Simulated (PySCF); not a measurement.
## Identify the compound

The spectra below were simulated for a compound C6H10.

1H NMR (500 MHz, computed): δ 1.65 (m, 2H), 1.60 (m, 2H), 1.33 (m, 1H), 1.06 (m, 2H), 0.98 (m, 1H), 0.24 (td, J = 9.1, 5.8 Hz, 1H), 0.13 (dt, J = 5.8, 4.2 Hz, 1H).

13C{1H} NMR (computed): δ 29.9 (CH2, 2C), 21.9 (CH2), 18.5 (CH, 2C), 7.5 (CH2).

[PySCF 2.14: geometry: PBE0-D3(BJ)/def2-SVP; NMR shieldings at PBE0/pcSseg-1/GIAO; J couplings at B3LYP/pcJ-1 (without the spin–dipole term); equivalent nuclei averaged; non-relativistic; no solvent model; single conformer]

δ = σ(ref) − σ, references computed at the same level: TMS for 1H, 13C.

Which candidate is it?
A. C=C/C=C\CC
B. C/C=C\C=C\C
C. C1C[C@@H]2C[C@@H]2C1
D. C=CC1CCC1
E. C=C1CC(C)C1

Results:

C. 

1. The formula gives 2 degrees of unsaturation (2 rings in the answer).
2. 4 carbon signals for 6 carbons: some carbons are equivalent by symmetry or fast rotation.
3. Carbon types of the structure: 2 × CH, 4 × CH2, which accounts for all hydrogens.
4. δC 29.9, 21.9: sp3 CH2 in a ring; a saturated carbon with 2 carbon neighbours and no heteroatom attached.
5. δC 18.5, 7.5: three-membered-ring carbon; carbons of three-membered rings are unusually shielded.
6. δH 1.65, 1.60, 1.33, 0.98: hydrogen on an sp3 CH2 in a ring; far from electronegative atoms and π systems.
7. δH 1.06, 0.24, 0.13: hydrogen on a three-membered-ring carbon; cyclopropane-type protons are shielded by the ring.
8. The protons at 0.24 and 0.13 share a coupling of 5.8 Hz (geminal).

The others: C=C/C=C\CC would give 6 carbon signals, not 4; C=CC1CCC1 would give 5 carbon signals, not 4; C/C=C\C=C\C would give 6 carbon signals, not 4; C=C1CC(C)C1 would give 5 carbon signals, not 4.

Multiplet labels drop couplings under 1 Hz and merge nearly equal ones. Couplings among chemically equivalent protons are left out too, so labels in AA′BB′ or AA′XX′ sets are apparent multiplicities. Unscaled 3J(H,H) at this level run about 10 % above measured values. Shifts are as computed. Against solution values, carbons near 30 ppm lie about +2 ppm off and those near 130 ppm about +5 ppm. Of 1211 compounds with measured shifts, 218 miss one by over three times the rms of a fit or turn the order of signals round; such compounds aren't used in these exercises.

Wall times with 16 atoms in the input: PBE0/pcSseg-1 NMR shielding (5 runs), 13 to 20 s each; B3LYP/pcJ-1 indirect spin-spin coupling, 58 s. They ran on one thread of Arm Neoverse V1 (where recorded). The times give a sense of scale, and aren't a controlled comparison. Some hosts were shared, so the times are rough.
